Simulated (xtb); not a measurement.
xtb was given this input:
```
$ xtb mol.xyz --gfn 2 --chrg -1 --uhf 0 --json

# file mol.xyz
6

C      0.05090308     0.60657921     0.04088531
N      0.00214245    -0.78641762     0.06273665
H     -0.95624751     1.05804230     0.01396982
H     -0.49330169    -1.14841740    -0.75166274
H      0.58554129     0.96413175     0.92219723
H      0.54359232     0.99169139    -0.86897269
```

### Question
What does this run give for the partial charges in atom order, HOMO-LUMO gap, total energy?

### Answer

```json
{
  "partial_charges_in_atom_order": "C1 0.11, N2 -0.74, H3 -0.12, H4 -0.05, H5 -0.08, H6 -0.12",
  "HOMO-LUMO gap": "9.97 eV",
  "total_energy": "-7.1792 Eh"
}
```
